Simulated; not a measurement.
## What each rung costs, and what it gives

Saddle point of C2H6FO (charge -1), singlet ([CH₃F ([CH3][F]) + CH₃O ([CH3][O])]⁻ → [C₂H₆O ([CH3][O][CH3]) + F]⁻; bonds formed: C2–O3; bonds broken: F1–C2), PBE0-D4/def2-TZVPD structure:

F1  (0.742, 2.714, -0.454)
C2  (0.119, 1.077, -0.519)
O3  (-0.588, -0.729, -0.625)
C4  (-0.233, -1.378, 0.507)
H5  (-0.471, 1.219, 0.372)
H6  (1.105, 0.651, -0.443)
H7  (-0.326, 1.229, -1.486)
H8  (-0.598, -2.428, 0.533)
H9  (-0.624, -0.908, 1.447)
H10  (0.874, -1.447, 0.668)
(Å)

Barriers are electronic and count from the start structure reached by relaxing down the imaginary mode.

Computed with an electronic-structure code (basis: as named in each row); correlated methods freeze the cores. B3LYP uses VWN-RPA correlation. Extrapolation: Hartree–Fock as exp(−7.88 √X), correlation as X^−2.97.

Times are rough, for one single point on 4 threads of a shared host (Oxide Virtual Turin-like).

The estimate by CCSD(T) at an estimated basis limit (MP2 extrapolated from triple and quadruple zeta, plus CCSD(T) − MP2 in triple zeta) is 0.431 eV.

```json
{"method": "HF", "basis": "STO-3G", "time (s)": "under 1", "barrier (eV)": "1.828", "method less estimate": "1.397"}
{"method": "PBE-D4", "basis": "STO-3G", "time (s)": "under 1", "barrier (eV)": "0.152", "method less estimate": "-0.278"}
{"method": "SPW92", "basis": "def2-SVP", "time (s)": "under 1", "barrier (eV)": "0.494", "method less estimate": "0.064"}
{"method": "PBE-D4", "basis": "def2-SVP", "time (s)": "under 1", "barrier (eV)": "0.510", "method less estimate": "0.079"}
{"method": "PBE0-D4", "basis": "def2-SVP", "time (s)": "under 1", "barrier (eV)": "0.657", "method less estimate": "0.226"}
{"method": "B3LYP-D4", "basis": "6-31G", "time (s)": "under 1", "barrier (eV)": "0.325", "method less estimate": "-0.106"}
{"method": "SPW92", "basis": "def2-TZVPPD", "time (s)": "1", "barrier (eV)": "0.184", "method less estimate": "-0.247"}
{"method": "PBE-D4", "basis": "def2-TZVPPD", "time (s)": "2", "barrier (eV)": "0.210", "method less estimate": "-0.221"}
{"method": "wB97M-V", "basis": "def2-SVP", "time (s)": "2", "barrier (eV)": "0.705", "method less estimate": "0.275"}
{"method": "BLYP-D4", "basis": "def2-TZVPPD", "time (s)": "2", "barrier (eV)": "0.180", "method less estimate": "-0.251"}
{"method": "BHLYP-D4", "basis": "def2-TZVPPD", "time (s)": "2", "barrier (eV)": "0.532", "method less estimate": "0.101"}
{"method": "PBE0-D4", "basis": "def2-TZVPPD", "time (s)": "2", "barrier (eV)": "0.403", "method less estimate": "-0.028"}
{"method": "r2SCAN0-D4", "basis": "def2-TZVPPD", "time (s)": "2", "barrier (eV)": "0.439", "method less estimate": "0.009"}
{"method": "B3LYP-D4", "basis": "def2-TZVPPD", "time (s)": "2", "barrier (eV)": "0.341", "method less estimate": "-0.090"}
{"method": "CAM-B3LYP-D4", "basis": "def2-TZVPPD", "time (s)": "3", "barrier (eV)": "0.408", "method less estimate": "-0.022"}
{"method": "r2SCAN-D4", "basis": "def2-TZVPPD", "time (s)": "3", "barrier (eV)": "0.280", "method less estimate": "-0.150"}
{"method": "CCSD(T)", "basis": "def2-SVP", "time (s)": "3", "barrier (eV)": "0.778", "method less estimate": "0.348"}
{"method": "RPA on PBE", "basis": "def2-TZVPPD", "time (s)": "4", "barrier (eV)": "0.343", "method less estimate": "-0.087"}
{"method": "PBE-QIDH", "basis": "def2-TZVPPD", "time (s)": "4", "barrier (eV)": "0.470", "method less estimate": "0.040"}
{"method": "B2PLYP", "basis": "def2-TZVPPD", "time (s)": "4", "barrier (eV)": "0.356", "method less estimate": "-0.074"}
{"method": "wB97X-V", "basis": "def2-TZVPPD", "time (s)": "6", "barrier (eV)": "0.446", "method less estimate": "0.016"}
{"method": "B97M-V", "basis": "def2-TZVPPD", "time (s)": "6", "barrier (eV)": "0.404", "method less estimate": "-0.027"}
{"method": "wB97M-V", "basis": "def2-TZVPPD", "time (s)": "6", "barrier (eV)": "0.419", "method less estimate": "-0.012"}
{"method": "MP2", "basis": "def2-QZVPPD", "time (s)": "16", "barrier (eV)": "0.421", "method less estimate": "-0.010"}
{"method": "CCSD(T)", "basis": "def2-TZVPPD", "time (s)": "99", "barrier (eV)": "0.426", "method less estimate": "-0.005"}
```

All methods are single points on the PBE0-D4 structures.

The T1 diagnostic stays at or below 0.019.

Labels in which every atom is bracketed show which atoms are joined, not bond orders.
